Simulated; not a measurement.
System: O, charge 0, multiplicity 3.

Basis-set convergence of Hartree-Fock and CCSD correlation energies (hartree) with the program. Valence correlation only, unless marked. UHF or UKS for open shells. Spin-orbit coupling is left out. Non-relativistic.

| basis | functions | E(HF) | E(corr, CCSD) |
|---|---|---|---|
| def2-SVP | 14 | -74.72010 | -0.11654 |
| def2-TZVPP | 31 | -74.81563 | -0.15827 |
| def2-QZVPP | 57 | -74.81863 | -0.17174 |

Extrapolating the two largest sets (X = 3 and 4) as X^-3: E(corr) = (64·(-0.17174) - 27·(-0.15827))/37 = -0.1816 Eh, an estimate of the basis-set limit. The largest set recovers 94.6 % of it, the smallest 64.2 %.
